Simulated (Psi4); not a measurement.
**HF/def2-TZVP (sweep point 8) run of CH3NO (formaldoxime)**

Aim: the vertical singlet–triplet gap of CH3NO (formaldoxime) at HF/def2-TZVP (sweep point 8), from 2 runs. The job is set up through a Python script.

The results are computed with Psi4 1.11.

### 1 The molecule

CH3NO: 6 atoms, total charge 0, spin state singlet. As SMILES, `C=NO`. The shape is that of a PBE0-D4/def2-TZVP optimisation. This is one conformer, not always the lowest.

Bond lengths: C1–N2 1.263 Å, N2–O3 1.378 Å, C1–H4 1.083 Å, C1–H5 1.089 Å, O3–H6 0.961 Å. Angles: C1–N2–O3 112.0°, N2–C1–H4 116.5°, N2–C1–H5 122.7°, N2–O3–H6 103.2°, H4–C1–H5 120.7°.

### 2 A single-point energy at HF/def2-TZVP (sweep point 8)

The input, job.py:

```python
import psi4

psi4.set_memory('1600 MB')
psi4.set_num_threads(1)
psi4.set_output_file('output.dat', False)

geom = psi4.geometry("""
0 1
C     -1.21218372     0.51978807    -1.00060998
N     -0.11408277    -1.11191485     0.35141347
O      2.06375100    -0.17787992     1.43212894
H     -2.94383425    -0.06939074    -1.91880901
H     -0.48499821     2.42869491    -1.25281283
H      2.69132905    -1.58931636     2.38867051
units bohr
symmetry c1
""")

psi4.set_options(dict(basis='def2-TZVP', reference='rhf', puream=True, scf_type='pk'))

result = psi4.energy('hf', molecule=geom)
print('E =', round(result, 9))
for k, v in sorted(psi4.core.scalar_variables().items()):
    print(f'{k:45s} {v:18.10f}')
```

On the command line:

```bash
$ python job.py
```

output.dat, shortened:

```text
[...]
  Running in c1 symmetry.
[...]
  Nuclear repulsion =   71.337756230480039
[...]
  Multiplicity = 1
[...]
  Nalpha       = 12
  Nbeta        = 12
[...]
    Number of basis functions: 111
[...]
   @RHF iter   1:  -168.85205902428174   -7.53617e-01   3.17153e-03 DIIS/ADIIS
[...]
   @RHF iter   9:  -168.91706625160370   -2.78475e-08   3.87554e-07 DIIS
[...]
    Orbital Energies [Eh]
    ---------------------
    Doubly Occupied:
       1A    -20.600839     2A    -15.631964     3A    -11.270238
       4A     -1.440086     5A     -1.159111     6A     -0.827762
       7A     -0.728685     8A     -0.660025     9A     -0.602363
      10A     -0.593182    11A     -0.448940    12A     -0.404516
[...]
  @RHF Final Energy:  -168.91706625160370
   => Energetics <=
    Nuclear Repulsion Energy =             71.3377562304800392
    One-Electron Energy =                -371.7742456733340646
    Two-Electron Energy =                 131.5194231912503540
    Total Energy =                       -168.9170662516036998
[...]
 Multipole Moments:
 ------------------------------------------------------------------------------------
     Multipole            Electronic (a.u.)      Nuclear  (a.u.)        Total (a.u.)
 ------------------------------------------------------------------------------------
 L = 1.  Multiply by 2.5417464519 to convert [e a0] to [Debye]
 Dipole X            :          0.7734685           -0.8937618           -0.1202933
 Dipole Y            :         -0.6635390            0.7604033            0.0968642
 Dipole Z            :          0.7658561           -0.8825308           -0.1166747
 Magnitude           :                                                    0.1935618
[...]
```

The script printed:

```text
E = -168.917066252
CURRENT ENERGY                                   -168.9170662516
CURRENT REFERENCE ENERGY                         -168.9170662516
DD SOLVATION ENERGY                                 0.0000000000
HF KINETIC ENERGY                                 168.7228990863
HF POTENTIAL ENERGY                              -337.6399653379
HF TOTAL ENERGY                                  -168.9170662516
HF VIRIAL RATIO                                     2.0011508051
NUCLEAR REPULSION ENERGY                           71.3377562305
ONE-ELECTRON ENERGY                              -371.7742456733
PCM POLARIZATION ENERGY                             0.0000000000
PE ENERGY                                           0.0000000000
SCF ITERATION ENERGY                             -168.9170662516
SCF ITERATIONS                                      9.0000000000
SCF TOTAL ENERGY                                 -168.9170662516
TWO-ELECTRON ENERGY                               131.5194231913
```

It took 5.7 s on 1 thread of Intel Xeon at 2.70GHz, shared host; peak memory 0.48 GiB.

### 3 The triplet

The input, calc.py:

```python
import psi4

psi4.set_memory(1600000000)
psi4.set_num_threads(1)
psi4.set_output_file('psi4.out', False)

geom = psi4.geometry("""
0 3
C     -1.21218372     0.51978807    -1.00060998
N     -0.11408277    -1.11191485     0.35141347
O      2.06375100    -0.17787992     1.43212894
H     -2.94383425    -0.06939074    -1.91880901
H     -0.48499821     2.42869491    -1.25281283
H      2.69132905    -1.58931636     2.38867051
units au
symmetry c1
""")

options = {'basis': 'def2-TZVP', 'reference': 'uhf', 'puream': True, 'scf_type': 'pk', 'maxiter': 100}
psi4.set_options(options)

e_tot, wfn = psi4.energy("hf", molecule=geom, return_wfn=True)
print('E =', round(e_tot, 9))
```

On the command line:

```bash
$ python calc.py
```

psi4.out, shortened:

```text
[...]
  Running in c1 symmetry.
[...]
  Nuclear repulsion =   71.337756230480039
[...]
  Multiplicity = 3
[...]
  Nalpha       = 13
  Nbeta        = 11
[...]
    Number of basis functions: 111
[...]
   @UHF iter   1:  -168.64586709969916   -5.47425e-01   3.74129e-03 ADIIS/DIIS
[...]
   @UHF iter  11:  -168.75687457277445   -1.39274e-07   9.38488e-07 DIIS
[...]
   @S^2 Observed:                2.022201462E+00
[...]
    Orbital Energies [Eh]
    ---------------------
    Alpha Occupied:
       1A    -20.639303     2A    -15.673353     3A    -11.223782
       4A     -1.485685     5A     -1.201723     6A     -0.875163
       7A     -0.779070     8A     -0.684681     9A     -0.683117
      10A     -0.601914    11A     -0.530455    12A     -0.497652
      13A     -0.251564
    Alpha Virtual:
      14A      0.128954    15A      0.196256    16A      0.227963
      17A      0.240318    18A      0.318447    19A      0.349028
      20A      0.355057    21A      0.424881    22A      0.443347
      23A      0.523611    24A      0.561783    25A      0.595029
[...]
  @UHF Final Energy:  -168.75687457277445
   => Energetics <=
    Nuclear Repulsion Energy =             71.3377562304800392
    One-Electron Energy =                -371.3817558401588030
    Two-Electron Energy =                 131.2871250369042855
    Total Energy =                       -168.7568745727744499
  UHF NO Occupations:
  HONO-2 :   11  A 1.9944121
  HONO-1 :   12  A 1.0000000
[...]
 Multipole Moments:
 ------------------------------------------------------------------------------------
     Multipole            Electronic (a.u.)      Nuclear  (a.u.)        Total (a.u.)
 ------------------------------------------------------------------------------------
 L = 1.  Multiply by 2.5417464519 to convert [e a0] to [Debye]
 Dipole X            :          1.1815924           -0.8937618            0.2878306
 Dipole Y            :         -1.3720502            0.7604033           -0.6116470
 Dipole Z            :          1.3075772           -0.8825308            0.4250464
 Magnitude           :                                                    0.7985129
[...]
```

Standard output:

```text
E = -168.756874573
```

Run time: 6.9 s. Hardware: 1 thread of Intel Xeon at 2.70GHz, shared host; peak memory 0.48 GiB.

### 4 Outcome

At HF/def2-TZVP (sweep point 8):

```
                                        quantity          value
                           singlet: total energy  -168.91707 Eh
                          singlet: dipole moment         0.49 D
                            singlet: HOMO energy      -11.01 eV
                            singlet: LUMO energy        3.76 eV
                          singlet: HOMO–LUMO gap       14.77 eV
                           triplet: total energy  -168.75687 Eh
                          triplet: dipole moment         2.03 D
     triplet: HOMO energy (highest over α and β)       -6.85 eV
      triplet: LUMO energy (lowest over α and β)        0.47 eV
                                   triplet: ⟨S²⟩          2.022
vertical energy of the triplet above the singlet       4.359 eV
```

At this shape the triplet lies 4.36 eV (101 kcal/mol) above the singlet.
